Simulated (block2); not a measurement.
# A workflow on AlH (SMILES [AlH]), part 3 of 4

block2 0.5.4. Earlier steps stand in the parts before.

## (4) The energy at DMRG/cc-pVDZ (start occupation bias 0.2) (run 9)

Contents of dmrg.py:

```python
import numpy as np
from pyscf import gto, scf
from pyblock2._pyscf.ao2mo import integrals as itg
from pyblock2.driver.core import DMRGDriver, SymmetryTypes

mol = gto.M(atom="""
Al     0.000000     0.000000     0.000000
H      0.000000     0.000000     1.613470
""", basis="cc-pvdz", spin=0, verbose=4)
print("nao = %d" % (mol.nao))
mf = scf.RHF(mol)
mf.conv_tol = 1e-10
mf.max_cycle = 200
mf.kernel()
if not mf.converged:
    mf = mf.newton().run(mf.mo_coeff, mf.mo_occ)
print("E(HF) = %.10f" % (mf.e_tot))
ncas, n_elec, spin, ecore, h1e, g2e, orb_sym = itg.get_rhf_integrals(mf, ncore=5, ncas=18, pg_symm=False, g2e_symm=1)
drv = DMRGDriver(scratch="./tmp", symm_type=SymmetryTypes.SU2, stack_mem=1500 << 20, n_threads=1)
idx = drv.orbital_reordering(h1e, g2e, method="fiedler")
print("orbital order:", idx.tolist())
h1e = h1e[np.ix_(idx, idx)]
g2e = g2e[np.ix_(idx, idx, idx, idx)]
orb_sym = np.array(orb_sym)[idx]
drv.initialize_system(n_sites=ncas, n_elec=n_elec, spin=spin, orb_sym=orb_sym)
mpo = drv.get_qc_mpo(h1e=h1e, g2e=g2e, ecore=ecore, iprint=0)
occs = np.array([1.8] * 2 + [0.2] * 16)[idx]
mps = drv.get_random_mps(tag="GS", bond_dim=100, nroots=1, occs=occs)
bond_dims = [100] * 3 + [200] * 4
noises = [0.0001] * 3 + [1e-05] * 4 + [0]
thrds = [1e-09] * 7
e = drv.dmrg(mpo, mps, n_sweeps=13, tol=1e-06, bond_dims=bond_dims, noises=noises, thrds=thrds, iprint=2)
ms, dws, es = drv.get_dmrg_results()
print("max discarded weight = %.3e" % (dws[-1]))
print(f"total energy = {e:.10f}")
dm1 = drv.get_1pdm(mps)
print("natural occupations =", np.round(np.linalg.eigvalsh(dm1)[::-1], 5).tolist())
c_act = mf.mo_coeff[:, 5:23][:, idx]
dm_ao = c_act @ dm1 @ c_act.T + 2 * mf.mo_coeff[:, :5] @ mf.mo_coeff[:, :5].T
print("dipole / D =", np.round(scf.hf.dip_moment(mol, dm_ao, verbose=0), 4).tolist())
print(f"largest bipartite entropy = {max(drv.get_bipartite_entanglement(mps)):.4f}")
csf, coef = drv.get_csf_coefficients(mps, cutoff=0.1, iprint=1)
print(f"leading coefficient squared = {np.max(np.abs(coef)) ** 2:.4f}")
```

On the command line:

```console
$ python dmrg.py
```

Output:

```text
[INPUT] verbose = 4
[INPUT] num. atoms = 2
[INPUT] num. electrons = 14
[INPUT] charge = 0
[INPUT] spin (= nelec alpha-beta = 2S) = 0
[INPUT] symmetry False subgroup None
[INPUT] Mole.unit = angstrom
[INPUT] Symbol           X                Y                Z      unit          X                Y                Z       unit  Magmom
[INPUT]  1 Al     0.000000000000   0.000000000000   0.000000000000 AA    0.000000000000   0.000000000000   0.000000000000 Bohr   0.0
[INPUT]  2 H      0.000000000000   0.000000000000   1.613470000000 AA    0.000000000000   0.000000000000   3.049016410202 Bohr   0.0

nuclear repulsion = 4.26367006635388
number of shells = 8
number of NR pGTOs = 48
number of NR cGTOs = 23
basis = cc-pvdz
ecp = {}
CPU time:         0.53
nao = 23

******** <class 'pyscf.scf.hf.RHF'> ********
method = RHF
initial guess = minao
damping factor = 0
level_shift factor = 0
DIIS = <class 'pyscf.scf.diis.CDIIS'>
diis_start_cycle = 1
diis_space = 8
diis_damp = 0
SCF conv_tol = 1e-10
SCF conv_tol_grad = None
SCF max_cycles = 200
direct_scf = True
direct_scf_tol = 1e-13
chkfile to save SCF result = tmpm3jd8p6e
max_memory 1800 MB (current use 100 MB)
Set gradient conv threshold to 1e-05
Initial guess from minao.
init E= -242.236570893161
  HOMO = -0.170114607016176  LUMO = 0.00535755716065554  gap/eV = 4.77484
cycle= 1 E= -242.444463933966  delta_E= -0.208  |g|= 0.115  |ddm|= 0.996
  HOMO = -0.289218632532136  LUMO = 0.0260102912691045  gap/eV = 8.57782
cycle= 2 E= -242.45290348571  delta_E= -0.00844  |g|= 0.0261  |ddm|= 0.315
  HOMO = -0.285698953759231  LUMO = 0.032776792721178  gap/eV = 8.66617
cycle= 3 E= -242.453489513582  delta_E= -0.000586  |g|= 0.00532  |ddm|= 0.0884
  HOMO = -0.285721442215809  LUMO = 0.0325901590650482  gap/eV = 8.66170
cycle= 4 E= -242.453519745933  delta_E= -3.02e-05  |g|= 0.000693  |ddm|= 0.0233
  HOMO = -0.28580020620213  LUMO = 0.0324459123316576  gap/eV = 8.65992
cycle= 5 E= -242.45352031968  delta_E= -5.74e-07  |g|= 0.000111  |ddm|= 0.00407
  HOMO = -0.285796603791896  LUMO = 0.0324367499662237  gap/eV = 8.65957
cycle= 6 E= -242.45352033527  delta_E= -1.56e-08  |g|= 9.79e-06  |ddm|= 0.000881
  HOMO = -0.285794147819328  LUMO = 0.0324382665982808  gap/eV = 8.65955
cycle= 7 E= -242.453520335368  delta_E= -9.75e-11  |g|= 7.44e-07  |ddm|= 7.85e-05
  HOMO = -0.285794139344879  LUMO = 0.0324383229611241  gap/eV = 8.65955
Extra cycle  E= -242.453520335368  delta_E= -2.56e-13  |g|= 2.18e-07  |ddm|= 4.73e-06
converged SCF energy = -242.453520335368
E(HF) = -242.4535203354
orbital order: [12, 11, 7, 8, 3, 2, 5, 9, 10, 1, 6, 4, 0, 13, 14, 16, 15, 17]
Environment initialization | Nsites =    18 | Center =     0
 INIT-R <-- Site =   15 ..  Bmem =   200 B Rmem =   112 B T = 0.00
 INIT-R <-- Site =   14 ..  Bmem = 3.04 KB Rmem =   760 B T = 0.00
 INIT-R <-- Site =   13 ..  Bmem = 13.7 KB Rmem = 2.41 KB T = 0.00
 INIT-R <-- Site =   12 ..  Bmem = 33.6 KB Rmem = 5.65 KB T = 0.00
 INIT-R <-- Site =   11 ..  Bmem = 70.9 KB Rmem = 12.0 KB T = 0.00
 INIT-R <-- Site =   10 ..  Bmem =  134 KB Rmem =  102 KB T = 0.00
 INIT-R <-- Site =    9 ..  Bmem = 1.33 MB Rmem =  343 KB T = 0.02
 INIT-R <-- Site =    8 ..  Bmem = 4.34 MB Rmem =  715 KB T = 0.04
 INIT-R <-- Site =    7 ..  Bmem = 8.83 MB Rmem = 2.16 MB T = 0.25
 INIT-R <-- Site =    6 ..  Bmem = 17.3 MB Rmem = 3.45 MB T = 0.09
 INIT-R <-- Site =    5 ..  Bmem = 26.0 MB Rmem = 3.17 MB T = 0.10
 INIT-R <-- Site =    4 ..  Bmem = 22.8 MB Rmem = 2.56 MB T = 0.09
 INIT-R <-- Site =    3 ..  Bmem = 18.0 MB Rmem = 1.93 MB T = 0.06
 INIT-R <-- Site =    2 ..  Bmem = 13.4 MB Rmem = 1.46 MB T = 0.04
 INIT-R <-- Site =    1 ..  Bmem = 10.5 MB Rmem = 1.03 MB T = 0.02
 INIT-R <-- Site =    0 ..  Bmem = 5.98 MB Rmem =  601 KB T = 0.02
Time init sweep =        0.737 | MaxBmem = 26.0 MB | MaxRmem = 3.17 MB
 | Tread = 0.000 | Twrite = 0.030 | Tfpread = 0.000 | Tfpwrite = 0.027 | data = 17.5 MB | cpsd = 13.0 MB | Tasync = 0.000

Sweep =    0 | Direction =  forward | Bond dimension =  100 | Noise =  1.00e-04 | Dav threshold =  1.00e-09
 --> Site =    0-   1 .. Mmps =    2 Ndav =  22 E =   -241.2380878317 Error = 0.00e+00 FLOPS = 4.06e+08 Tdav = 0.00 T = 0.01
 --> Site =    1-   2 .. Mmps =    3 Ndav =  16 E =   -241.3068024406 Error = 0.00e+00 FLOPS = 8.02e+08 Tdav = 0.00 T = 0.02
[... 3 lines left out ...]
 --> Site =    5-   6 .. Mmps =   26 Ndav =  15 E =   -242.0030799499 Error = 2.00e-22 FLOPS = 1.17e+09 Tdav = 0.02 T = 0.10
[... 3 lines left out ...]
 --> Site =    9-  10 .. Mmps =  100 Ndav =  16 E =   -242.4966212164 Error = 4.37e-10 FLOPS = 2.99e+09 Tdav = 0.15 T = 0.87
[... 3 lines left out ...]
 --> Site =   13-  14 .. Mmps =  100 Ndav =   6 E =   -242.5122020968 Error = 1.66e-19 FLOPS = 1.97e+09 Tdav = 0.01 T = 0.09
[... 12 lines left out ...]
 <-- Site =   16-  17 .. Mmps =    3 Ndav =   1 E =   -242.5165095623 Error = 0.00e+00 FLOPS = 2.42e+08 Tdav = 0.00 T = 0.00
[... 3 lines left out ...]
 <-- Site =   12-  13 .. Mmps =   71 Ndav =   6 E =   -242.5165508254 Error = 0.00e+00 FLOPS = 2.72e+09 Tdav = 0.03 T = 0.13
[... 3 lines left out ...]
 <-- Site =    8-   9 .. Mmps =  100 Ndav =   6 E =   -242.5183768788 Error = 1.41e-09 FLOPS = 3.14e+09 Tdav = 0.09 T = 0.97
[... 3 lines left out ...]
 <-- Site =    4-   5 .. Mmps =  100 Ndav =   5 E =   -242.5260145890 Error = 1.93e-12 FLOPS = 1.98e+09 Tdav = 0.01 T = 0.12
[... 3 lines left out ...]
 <-- Site =    0-   1 .. Mmps =   36 Ndav =   5 E =   -242.5283710380 Error = 2.64e-20 FLOPS = 6.36e+08 Tdav = 0.00 T = 0.01
[... 12 lines left out ...]
 --> Site =    3-   4 .. Mmps =   41 Ndav =   5 E =   -242.5283841887 Error = 0.00e+00 FLOPS = 2.34e+09 Tdav = 0.01 T = 0.08
[... 3 lines left out ...]
 --> Site =    7-   8 .. Mmps =  100 Ndav =   8 E =   -242.5284383567 Error = 2.56e-09 FLOPS = 3.42e+09 Tdav = 0.17 T = 0.51
[... 3 lines left out ...]
 --> Site =   11-  12 .. Mmps =  100 Ndav =   5 E =   -242.5285144090 Error = 4.41e-09 FLOPS = 3.23e+09 Tdav = 0.05 T = 0.25
[... 3 lines left out ...]
 --> Site =   15-  16 .. Mmps =   73 Ndav =   2 E =   -242.5285186374 Error = 8.91e-21 FLOPS = 1.30e+09 Tdav = 0.00 T = 0.05
[... 12 lines left out ...]
 <-- Site =   14-  15 .. Mmps =   27 Ndav =   1 E =   -242.5285186374 Error = 0.00e+00 FLOPS = 1.52e+09 Tdav = 0.00 T = 0.05
[... 3 lines left out ...]
 <-- Site =   10-  11 .. Mmps =  200 Ndav =   2 E =   -242.5285186426 Error = 4.13e-18 FLOPS = 3.07e+09 Tdav = 0.04 T = 0.44
[... 3 lines left out ...]
 <-- Site =    6-   7 .. Mmps =  200 Ndav =   2 E =   -242.5285186890 Error = 7.97e-13 FLOPS = 3.16e+09 Tdav = 0.07 T = 0.72
[... 3 lines left out ...]
 <-- Site =    2-   3 .. Mmps =  141 Ndav =   2 E =   -242.5285187365 Error = 5.66e-20 FLOPS = 1.66e+09 Tdav = 0.01 T = 0.20
[... 12 lines left out ...]
 --> Site =    1-   2 .. Mmps =   10 Ndav =   1 E =   -242.5285187365 Error = 0.00e+00 FLOPS = 1.10e+09 Tdav = 0.00 T = 0.05
[... 3 lines left out ...]
 --> Site =    5-   6 .. Mmps =  152 Ndav =   1 E =   -242.5285187365 Error = 4.77e-20 FLOPS = 3.01e+09 Tdav = 0.02 T = 0.40
[... 3 lines left out ...]
 --> Site =    9-  10 .. Mmps =  200 Ndav =   1 E =   -242.5285187365 Error = 1.11e-13 FLOPS = 3.32e+09 Tdav = 0.06 T = 2.65
[... 3 lines left out ...]
 --> Site =   13-  14 .. Mmps =  200 Ndav =   1 E =   -242.5285187365 Error = 5.83e-20 FLOPS = 2.38e+09 Tdav = 0.01 T = 0.28
[... 12 lines left out ...]
 <-- Site =   16-  17 .. Mmps =    3 Ndav =   1 E =   -242.5285187365 Error = 0.00e+00 FLOPS = 3.72e+08 Tdav = 0.00 T = 0.00
[... 3 lines left out ...]
 <-- Site =   12-  13 .. Mmps =  111 Ndav =   1 E =   -242.5285187365 Error = 6.32e-24 FLOPS = 2.55e+09 Tdav = 0.01 T = 0.27
[... 3 lines left out ...]
 <-- Site =    8-   9 .. Mmps =  200 Ndav =   1 E =   -242.5285187365 Error = 8.06e-15 FLOPS = 3.24e+09 Tdav = 0.08 T = 2.64
[... 2 lines left out ...]
 <-- Site =    5-   6 .. Mmps =  200 Ndav =   1 E =   -242.5285187365 Error = 1.73e-15 FLOPS = 2.92e+09 Tdav = 0.02 T = 0.53
 <-- Site =    4-   5 .. Mmps =  200 Ndav =   1 E =   -242.5285187365 Error = 6.65e-17 FLOPS = 2.57e+09 Tdav = 0.01 T = 0.37
 <-- Site =    3-   4 .. Mmps =  197 Ndav =   1 E =   -242.5285187365 Error = 7.38e-20 FLOPS = 2.27e+09 Tdav = 0.01 T = 0.27
 <-- Site =    2-   3 .. Mmps =  134 Ndav =   1 E =   -242.5285187365 Error = 7.32e-20 FLOPS = 1.59e+09 Tdav = 0.00 T = 0.19
 <-- Site =    1-   2 .. Mmps =   77 Ndav =   1 E =   -242.5285187365 Error = 4.37e-20 FLOPS = 9.64e+08 Tdav = 0.00 T = 0.09
 <-- Site =    0-   1 .. Mmps =   36 Ndav =   1 E =   -242.5285187365 Error = 2.54e-20 FLOPS = 4.29e+08 Tdav = 0.00 T = 0.01
[... 8 lines left out ...]
Sweep =    6 | Direction =  forward | Bond dimension =  200 | Noise =  1.00e-05 | Dav threshold =  1.00e-09
 --> Site =    0-   1 .. Mmps =    3 Ndav =   1 E =   -242.5285187365 Error = 0.00e+00 FLOPS = 4.38e+08 Tdav = 0.00 T = 0.00
 --> Site =    1-   2 .. Mmps =   10 Ndav =   1 E =   -242.5285187365 Error = 0.00e+00 FLOPS = 1.09e+09 Tdav = 0.00 T = 0.05
 --> Site =    2-   3 .. Mmps =   27 Ndav =   1 E =   -242.5285187365 Error = 0.00e+00 FLOPS = 1.57e+09 Tdav = 0.00 T = 0.12
 --> Site =    3-   4 .. Mmps =   60 Ndav =   1 E =   -242.5285187365 Error = 7.21e-21 FLOPS = 2.20e+09 Tdav = 0.01 T = 0.18
 --> Site =    4-   5 .. Mmps =  104 Ndav =   1 E =   -242.5285187365 Error = 7.35e-21 FLOPS = 2.57e+09 Tdav = 0.01 T = 0.27
 --> Site =    5-   6 .. Mmps =  152 Ndav =   1 E =   -242.5285187365 Error = 4.44e-20 FLOPS = 2.99e+09 Tdav = 0.02 T = 0.40
 --> Site =    6-   7 .. Mmps =  192 Ndav =   1 E =   -242.5285187365 Error = 3.70e-20 FLOPS = 3.17e+09 Tdav = 0.04 T = 0.63
 --> Site =    7-   8 .. Mmps =  200 Ndav =   1 E =   -242.5285187365 Error = 5.51e-16 FLOPS = 3.34e+09 Tdav = 0.06 T = 0.95
 --> Site =    8-   9 .. Mmps =  200 Ndav =   1 E =   -242.5285187365 Error = 4.18e-15 FLOPS = 3.31e+09 Tdav = 0.07 T = 2.68
 --> Site =    9-  10 .. Mmps =  200 Ndav =   1 E =   -242.5285187365 Error = 8.94e-14 FLOPS = 3.35e+09 Tdav = 0.06 T = 2.64
 --> Site =   10-  11 .. Mmps =  200 Ndav =   1 E =   -242.5285187365 Error = 3.08e-13 FLOPS = 3.20e+09 Tdav = 0.04 T = 0.82
 --> Site =   11-  12 .. Mmps =  200 Ndav =   1 E =   -242.5285187365 Error = 1.67e-13 FLOPS = 2.98e+09 Tdav = 0.02 T = 0.57
 --> Site =   12-  13 .. Mmps =  200 Ndav =   1 E =   -242.5285187365 Error = 2.68e-15 FLOPS = 2.71e+09 Tdav = 0.01 T = 0.39
 --> Site =   13-  14 .. Mmps =  200 Ndav =   1 E =   -242.5285187365 Error = 5.21e-20 FLOPS = 2.36e+09 Tdav = 0.01 T = 0.28
 --> Site =   14-  15 .. Mmps =  135 Ndav =   1 E =   -242.5285187365 Error = 1.36e-20 FLOPS = 1.69e+09 Tdav = 0.01 T = 0.20
 --> Site =   15-  16 .. Mmps =   74 Ndav =   1 E =   -242.5285187365 Error = 8.73e-21 FLOPS = 1.12e+09 Tdav = 0.00 T = 0.09
 --> Site =   16-  17 .. Mmps =   27 Ndav =   1 E =   -242.5285187365 Error = 4.87e-21 FLOPS = 4.09e+08 Tdav = 0.00 T = 0.01
Time elapsed =     50.083 | E =    -242.5285187365 | DE = 4.71e-14 | DW = 3.08035e-13
Time sweep =       10.292 | 1.08 GFLOP/SWP
 | Dmem = 17.6 MB (0%) | Imem = 29.4 KB (97%) | Hmem = 388 MB | Wmem = 49.9 KB | Pmem = 1.24 MB
 | Tread = 0.289 | Twrite = 0.130 | Tfpread = 0.286 | Tfpwrite = 0.127 | Tmporead = 0.000
 | data = 102 MB | cpsd = 81.4 MB | Tasync = 0.000
 | Trot = 1.143 | Tctr = 0.003 | Tint = 0.002 | Tmid = 0.000 | Tdctr = 0.148 | Tdiag = 0.015 | Tinfo = 0.025
 | Teff = 8.042 | Tprt = 0.251 | Teig = 0.375 | Tblk = 8.972 | Tmve = 1.318 | Tdm = 0.024 | Tsplt = 0.077 | Tsvd = 0.000 | Torth = 0.000

Sweep =    7 | Direction = backward | Bond dimension =  200 | Noise =  0.00e+00 | Dav threshold =  1.00e-07
 <-- Site =   16-  17 .. Mmps =    3 Ndav =   1 E =   -242.5285187365 Error = 0.00e+00 FLOPS = 4.05e+08 Tdav = 0.00 T = 0.00
 <-- Site =   15-  16 .. Mmps =   10 Ndav =   1 E =   -242.5285187365 Error = 0.00e+00 FLOPS = 1.28e+09 Tdav = 0.00 T = 0.05
 <-- Site =   14-  15 .. Mmps =   22 Ndav =   1 E =   -242.5285187365 Error = 7.91e-26 FLOPS = 1.65e+09 Tdav = 0.01 T = 0.12
 <-- Site =   13-  14 .. Mmps =   36 Ndav =   1 E =   -242.5285187365 Error = 5.53e-24 FLOPS = 2.22e+09 Tdav = 0.01 T = 0.18
 <-- Site =   12-  13 .. Mmps =   45 Ndav =   1 E =   -242.5285187365 Error = 3.33e-22 FLOPS = 2.51e+09 Tdav = 0.01 T = 0.26
 <-- Site =   11-  12 .. Mmps =   60 Ndav =   1 E =   -242.5285187365 Error = 1.95e-20 FLOPS = 2.84e+09 Tdav = 0.02 T = 0.34
 <-- Site =   10-  11 .. Mmps =   97 Ndav =   1 E =   -242.5285187365 Error = 1.78e-21 FLOPS = 3.04e+09 Tdav = 0.03 T = 0.44
 <-- Site =    9-  10 .. Mmps =  116 Ndav =   1 E =   -242.5285187365 Error = 1.63e-20 FLOPS = 3.29e+09 Tdav = 0.04 T = 2.13
 <-- Site =    8-   9 .. Mmps =  136 Ndav =   1 E =   -242.5285187365 Error = 1.86e-20 FLOPS = 3.25e+09 Tdav = 0.06 T = 1.40
 <-- Site =    7-   8 .. Mmps =  122 Ndav =   1 E =   -242.5285187365 Error = 8.77e-21 FLOPS = 3.34e+09 Tdav = 0.05 T = 0.66
 <-- Site =    6-   7 .. Mmps =  107 Ndav =   1 E =   -242.5285187365 Error = 1.69e-20 FLOPS = 3.15e+09 Tdav = 0.03 T = 0.43
 <-- Site =    5-   6 .. Mmps =   92 Ndav =   1 E =   -242.5285187365 Error = 2.60e-20 FLOPS = 2.92e+09 Tdav = 0.01 T = 0.23
 <-- Site =    4-   5 .. Mmps =   85 Ndav =   1 E =   -242.5285187365 Error = 1.74e-20 FLOPS = 2.49e+09 Tdav = 0.01 T = 0.12
 <-- Site =    3-   4 .. Mmps =   74 Ndav =   1 E =   -242.5285187365 Error = 2.66e-20 FLOPS = 2.32e+09 Tdav = 0.00 T = 0.06
 <-- Site =    2-   3 .. Mmps =   54 Ndav =   1 E =   -242.5285187365 Error = 1.10e-20 FLOPS = 1.59e+09 Tdav = 0.00 T = 0.04
 <-- Site =    1-   2 .. Mmps =   30 Ndav =   1 E =   -242.5285187365 Error = 1.15e-20 FLOPS = 6.18e+08 Tdav = 0.00 T = 0.02
 <-- Site =    0-   1 .. Mmps =    7 Ndav =   1 E =   -242.5285187365 Error = 2.40e-21 FLOPS = 1.09e+08 Tdav = 0.00 T = 0.00
Time elapsed =     56.580 | E =    -242.5285187365 | DE = -9.77e-15 | DW = 2.65628e-20
Time sweep =        6.497 | 810 MFLOP/SWP
 | Dmem = 17.6 MB (0%) | Imem = 29.4 KB (97%) | Hmem = 255 MB | Wmem = 45.5 KB | Pmem = 0 B
 | Tread = 0.148 | Twrite = 0.041 | Tfpread = 0.147 | Tfpwrite = 0.038 | Tmporead = 0.000
 | data = 29.7 MB | cpsd = 22.2 MB | Tasync = 0.000
 | Trot = 0.210 | Tctr = 0.001 | Tint = 0.001 | Tmid = 0.000 | Tdctr = 0.003 | Tdiag = 0.013 | Tinfo = 0.024
 | Teff = 5.696 | Tprt = 0.000 | Teig = 0.277 | Tblk = 6.202 | Tmve = 0.293 | Tdm = 0.001 | Tsplt = 0.018 | Tsvd = 0.000 | Torth = 0.000

max discarded weight = 2.656e-20
total energy = -242.5285187365
natural occupations = [1.95524, 1.86849, 0.05522, 0.05522, 0.02752, 0.00859, 0.00766, 0.00766, 0.00635, 0.00375, 0.00116, 0.00116, 0.00064, 0.00044, 0.00044, 0.00017, 0.00017, 0.00014]
dipole / D = [-0.0003, 0.0001, 0.1305]
largest bipartite entropy = 0.3137
DTRIE T =      0.002
Number of CSF =          1 (cutoff =       0.1)
Sum of weights of included CSF =    0.912237014578349

CSF          0 000000000200200000  =    0.955110995946727
leading coefficient squared = 0.9122
```

It took 59 s on 1 thread of Arm Neoverse V1, shared host; peak memory 0.66 GiB.

Runs 11 to 21 aren't shown in full; the table further down has their settings and results.

[end of part 3 of 4]
